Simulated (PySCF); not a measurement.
Non-relativistic Hamiltonian, fast rotation and ring inversion assumed for equivalent nuclei, one conformer, isolated molecule. Geometry from GFN2-xTB; shielding tensors at PBE0/pcSseg-1 (GIAO); PySCF 2.14.0 with density-fitted response routines.

Scale: ¹H and ¹³C vs TMS (reference shieldings calculated alike). Acid and N–H amide carbonyl carbons lie up to 10 ppm further downfield in solution (hydrogen bonding). Shifts are as computed. Against solution values, carbons near 30 ppm lie about +3 ppm off and those near 130 ppm about +5 ppm; carbons on Cl a further +6 ppm. Of 1211 compounds with measured shifts, 218 miss one by over three times the rms of a fit or turn the order of signals round; such compounds aren't used in these exercises. Carbons bonded to Cl come out too deshielded. OH and NH positions are gas-phase values without hydrogen bonding to other molecules.

(1) Order these molecules by the shift of their most deshielded carbon, lowest δ first.
A. C=CC(=O)NC
B. [O-][n+]1ccc(O)cc1
C. Cc1nn(C)nc1Cl
D. C#CCC#CC
E. CC(C)[P@]1(=O)C[C@@H](C)C1
F. c1ccccc1

(2) Order these molecules by the shift of their most deshielded carbon-bound hydrogen, lowest δ first.
A. [O-][n+]1ccc(O)cc1
B. C#CCC#CC
C. CC(C)[P@]1(=O)C[C@@H](C)C1
D. c1ccccc1
E. Cc1nn(C)nc1Cl
F. C=CC(=O)NC

(3) How many ¹³C and ¹H signals does each give (equivalence by symmetry and fast rotation, but not about amide C–N or C=N bonds)? `c1ccccc1`, `C#CCC#CC`, `C=CC(=O)NC`, `[O-][n+]1ccc(O)cc1`, `Cc1nn(C)nc1Cl`, `CC(C)[P@]1(=O)C[C@@H](C)C1`

Answers

(1) E (45.9 ppm, sp3 CH2 bonded to P), D (83.9 ppm, alkyne carbon), F (133.9 ppm, aromatic CH), C (146.2 ppm, substituted aromatic carbon next to a ring nitrogen), B (155.7 ppm, aromatic carbon bearing oxygen), A (165.1 ppm, amide carbonyl carbon).

(2) C (2.53 ppm, hydrogen on an sp3 CH2 bonded to P), B (3.22 ppm, hydrogen on a propargylic sp3 CH2), E (4.10 ppm, hydrogen on a methyl carbon bonded to N), F (6.93 ppm, hydrogen on a β carbon of a C=C–C=O unit), D (7.66 ppm, hydrogen on an aromatic CH), A (8.14 ppm, hydrogen on an aromatic CH next to a ring nitrogen).

(3) c1ccccc1: 1 C, 1 H; C#CCC#CC: 6 C, 3 H; C=CC(=O)NC: 4 C, 5 H; [O-][n+]1ccc(O)cc1: 3 C, 3 H; Cc1nn(C)nc1Cl: 4 C, 2 H; CC(C)[P@]1(=O)C[C@@H](C)C1: 5 C, 6 H.

Timing: 6 timed runs behind this (PBE0/pcSseg-1 NMR shielding; inputs of 12 to 24 atoms) took 9.7 to 47 s of wall time each (median 20 s), on one thread of various Arm Neoverse and Intel Xeon processors (where recorded). Some hosts were shared, so the times are rough.
